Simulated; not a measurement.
# CH4FN, SMILES NCF: the interaction energy of a dimer with the counterpoise correction

Program: the DFT code, driven from Python.

Run as a notebook:

```python
import dft as az
```

```python
FIRST = [
    ("N", (-0.4405, -0.1727, -0.7792)),
    ("C", (0.4467, -0.1284, 0.3049)),
    ("F", (-0.0949, 0.7018, 1.2337)),
    ("H", (-1.3172, -0.3887, -0.4071)),
    ("H", (-0.6129, 0.8366, -1.0887)),
    ("H", (0.5651, -1.1072, 0.7358)),
    ("H", (1.4534, 0.2585, 0.0005)),
]
SECOND = [
    ("N", (1.2058, -3.1036, 2.7753)),
    ("C", (0.4908, -2.5232, 3.8318)),
    ("F", (1.3248, -1.645, 4.4469)),
    ("H", (1.5777, -2.364, 2.2573)),
    ("H", (2.104, -3.5125, 3.1878)),
    ("H", (-0.3667, -1.9905, 3.4594)),
    ("H", (0.1476, -3.2921, 4.5713)),
]
```

```python
def energy(atoms, ghosts=()):
    molecule = az.Crystal.molecule()
    for symbol, xyz in atoms:
        molecule = molecule.atom(symbol, xyz)
    calc = (
        molecule.calculation()
        .basis(gaussian="def2-SVPD")
        .functional("r2SCAN")
    )
    deck = calc.input()
    if ghosts:
        deck = deck.set(az.key.basis.gaussian.ghost_atoms, [{"symbol": s, "position_ang": list(xyz)} for s, xyz in ghosts])
    return az.Session.from_dict(deck).plan().execute().report["free_energy_ev"]
```

```python
# monomers in their own basis and in the basis of the dimer
both = energy(FIRST + SECOND)
alone = energy(FIRST) + energy(SECOND)
ghosted = energy(FIRST, SECOND) + energy(SECOND, FIRST)
print(f"dimer {both:.6f} eV")
print(f"interaction, uncorrected   {(both - alone):8.3f} eV")
print(f"interaction, counterpoise  {(both - ghosted):8.3f} eV")
print(f"basis-set superposition    {(alone - ghosted):8.3f} eV")
```

    dimer -10604.905044 eV
    interaction, uncorrected     -0.018 eV
    interaction, counterpoise     0.009 eV
    basis-set superposition       0.027 eV

Uncorrected it is -0.018 eV, with the counterpoise correction 0.009 eV; the difference, 0.03 eV, is the superposition error. The sign changes with the correction, so this basis doesn't settle it.

Notes:
- Total energies depend on the basis set; only differences at equal settings carry meaning.
- The dimer is a generated trial pose of unrelaxed monomers, not a minimum, so the figure is no binding energy, and the basis set is small.
- This level lacks the dispersion part of the attraction (electrostatics and induction are there), which can decide the sign where the interaction is weak.
- The whole script took 36 s on 1 thread of Arm Neoverse V2, with other jobs on the host, peak memory 0.31 GiB.

(Lines on the test bed's own set-up are left out of the output.)
